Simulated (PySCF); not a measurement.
# [AlH4]− (SMILES [H][Al-]([H])([H])[H]): CISD/STO-3G

What is the vertical singlet–triplet gap of [AlH4]− at CISD/STO-3G? Input form: a Python script.

Program for the calculation: PySCF 2.14.0.

12 further runs of the same task are left out: 1 that didn't finish, 11 set aside as unsound or not needed.

## (1) Starting point

[AlH4]−: 5 atoms, total charge -1, spin state singlet. SMILES: `[H][Al-]([H])([H])[H]`. The shape comes from GFN2-xTB, which is rough for such elements, and wasn't checked as a minimum.

Bond lengths: Al1–H2 1.627 Å, Al1–H3 1.628 Å, Al1–H4 1.628 Å, Al1–H5 1.628 Å. Angles: H2–Al1–H3 109.3°, H2–Al1–H4 109.4°, H2–Al1–H5 109.6°, H3–Al1–H4 109.3°, H3–Al1–H5 109.5°, H4–Al1–H5 109.6°.

## (2) A single-point energy at CISD/STO-3G

input.xyz

```xyz
5

Al    -0.001450    -0.001080    -0.000010
H      0.012860    -0.019320     1.627070
H      1.530040     0.013000    -0.552880
H     -0.773910     1.334120    -0.520140
H     -0.767540    -1.326720    -0.554050
```

input.py

```python
from pyscf import gto, ci

system = gto.Mole()
system.atom = 'input.xyz'
system.basis = 'sto-3g'
system.max_memory = 1860
system.verbose = 4
system.charge = -1
system.build()

myscf = system.RHF()
myscf.conv_tol = 1e-10
myscf.kernel()
if not myscf.converged:
    myscf = myscf.newton().run(myscf.mo_coeff, myscf.mo_occ)

cisd = ci.CISD(myscf, frozen=5)
cisd.kernel()
energy = cisd.e_tot
print('Final energy', energy)
```

Command:

```
$ OMP_NUM_THREADS=1 python input.py
```

Standard output:

```text
PySCF version 2.14.0

[INPUT] num. atoms = 5
[INPUT] num. electrons = 18
[INPUT] charge = -1
[INPUT] spin (= nelec alpha-beta = 2S) = 0
[INPUT] symmetry False subgroup None
[INPUT] Mole.unit = angstrom
[INPUT] Symbol           X                Y                Z      unit          X                Y                Z       unit  Magmom
[INPUT]  1 Al    -0.001450000000  -0.001080000000  -0.000010000000 AA   -0.002740102881  -0.002040904215  -0.000018897261 Bohr   0.0
[INPUT]  2 H      0.012860000000  -0.019320000000   1.627070000000 AA    0.024301877962  -0.036509508727   3.074716685496 Bohr   0.0
[INPUT]  3 H      1.530040000000   0.013000000000  -0.552880000000 AA    2.891356559630   0.024566439619  -1.044791779750 Bohr   0.0
[INPUT]  4 H     -0.773910000000   1.334120000000  -0.520140000000 AA   -1.462477945062   2.521121417305  -0.982922146431 Bohr   0.0
[INPUT]  5 H     -0.767540000000  -1.326720000000  -0.554050000000 AA   -1.450440389649  -2.507137443983  -1.047002759315 Bohr   0.0

nuclear repulsion = 18.0977262911549
number of shells = 9
number of NR pGTOs = 39
number of NR cGTOs = 13
basis = sto-3g
ecp = {}

******** <class 'pyscf.scf.hf.RHF'> ********
method = RHF
initial guess = minao
damping factor = 0
level_shift factor = 0
DIIS = <class 'pyscf.scf.diis.CDIIS'>
diis_start_cycle = 1
diis_space = 8
diis_damp = 0
SCF conv_tol = 1e-10
SCF conv_tol_grad = None
SCF max_cycles = 50
direct_scf = True
direct_scf_tol = 1e-13
Set gradient conv threshold to 1e-05
Initial guess from minao.
init E= -240.560359407835
  HOMO = -0.293478817212461  LUMO = 0.348986694723853  gap/eV = 17.48238
cycle= 1 E= -241.138545012869  delta_E= -0.578  |g|= 0.116  |ddm|=  1.9
  HOMO = -0.0470670735816091  LUMO = 0.80450170178275  gap/eV = 23.17237
cycle= 2 E= -241.146538321701  delta_E= -0.00799  |g|= 0.0293  |ddm|= 0.225
  HOMO = -0.0513010930177328  LUMO = 0.808754943052306  gap/eV = 23.40332
cycle= 3 E= -241.147083377335  delta_E= -0.000545  |g|= 0.00146  |ddm|= 0.0733
  HOMO = -0.0507869186081321  LUMO = 0.809459972735333  gap/eV = 23.40851
cycle= 4 E= -241.147083912451  delta_E= -5.35e-07  |g|= 7.1e-05  |ddm|= 0.00191
  HOMO = -0.0507522566870026  LUMO = 0.809457400384003  gap/eV = 23.40750
cycle= 5 E= -241.147083913201  delta_E= -7.5e-10  |g|= 1.2e-06  |ddm|= 4.94e-05
  HOMO = -0.0507522182491208  LUMO = 0.809459488642597  gap/eV = 23.40755
cycle= 6 E= -241.147083913202  delta_E= -5.68e-13  |g|= 1.35e-07  |ddm|= 2.52e-06
  HOMO = -0.0507522000068367  LUMO = 0.809459474441462  gap/eV = 23.40755
Extra cycle  E= -241.147083913202  delta_E= -5.68e-14  |g|= 3.18e-08  |ddm|= 2.88e-07
converged SCF energy = -241.147083913202

******** <class 'pyscf.ci.cisd.RCISD'> ********
CISD nocc = 4, nmo = 8
frozen orbitals 5
max_cycle = 50
direct = 0
conv_tol = 1e-09
max_cycle = 50
max_space = 12
lindep = 0
nroots = 1
Init t2, MP2 energy = -0.0409471258304085
RCISD converged
E(RCISD) = -241.2052719902644  E_corr = -0.05818807706251093
Final energy -241.20527199026438
```

Wall time 0.58 s (1 thread of Arm Neoverse V2, shared host); peak memory 0.12 GiB.

## (3) The triplet

input.py

```python
from pyscf import gto, scf, ci

mol = gto.Mole()
mol.atom = '''
Al  -0.001450  -0.001080  -0.000010
H    0.012860  -0.019320   1.627070
H    1.530040   0.013000  -0.552880
H   -0.773910   1.334120  -0.520140
H   -0.767540  -1.326720  -0.554050
'''
mol.verbose = 3
mol.charge = -1
mol.max_memory = 1860
mol.spin = 2
mol.basis = 'sto-3g'
mol.build()

mf = scf.UHF(mol)
mf.conv_tol = 1e-10
mf.kernel()
if not mf.converged:
    mf = mf.newton().run(mf.mo_coeff, mf.mo_occ)

cisd = ci.CISD(mf, frozen=5)
cisd.kernel()
energy = cisd.e_tot
print('Final energy', energy)
```

Command:

```
$ OMP_NUM_THREADS=1 python input.py
```

Standard output:

```text
WARN: HOMO 0.348986694723853 >= LUMO -0.293478817212461

WARN: HOMO 0.462655007773266 >= LUMO 0.291307613807121

WARN: HOMO 0.43723794819361 >= LUMO 0.344439126230334

WARN: HOMO 0.420684347403264 >= LUMO 0.367704531112609

WARN: HOMO 0.401121710715772 >= LUMO 0.394964174981465

converged SCF energy = -240.713424221361  <S^2> = 2.0009276  2S+1 = 3.0006184
E(UCISD) = -240.7602996813798  E_corr = -0.04687546001874723
Final energy -240.76029968137985
```

Wall time 0.66 s (1 thread of Arm Neoverse V2, shared host); peak memory 0.1 GiB.

## (4) Outcome

Level: CISD/STO-3G, 5 core orbitals frozen.

```
                                                           quantity          value
                                              singlet: total energy  -241.20527 Eh
                       singlet: HOMO energy (Hartree–Fock orbitals)       -1.38 eV
                       singlet: LUMO energy (Hartree–Fock orbitals)       22.03 eV
     singlet: HOMO–LUMO gap (to an unbound level, set by the basis)       23.41 eV
               singlet: correlation energy (5 core orbitals frozen)      -58.2 mEh
                                              triplet: total energy  -240.76030 Eh
triplet: HOMO energy (Hartree–Fock orbitals) (highest over α and β)       10.60 eV
 triplet: LUMO energy (Hartree–Fock orbitals) (lowest over α and β)       11.13 eV
               triplet: correlation energy (5 core orbitals frozen)      -46.9 mEh
                         triplet: ⟨S²⟩ of the reference determinant          2.001
                   vertical energy of the triplet above the singlet      12.108 eV
```

In words: At this shape the triplet lies 12.11 eV (1168 kJ/mol) above the singlet. For an anion a state so high probably lies above electron detachment. In a minimal basis such a difference can be off by several eV, whatever the method. Mulliken charges (singlet) of the mean-field density run from -0.42 on H3 to +0.68 on Al1; they depend strongly on the basis. The HOMO (triplet) lies at positive energy, 10.60 eV: the electron is unbound at this level or held by a compact basis; values depend on the basis.
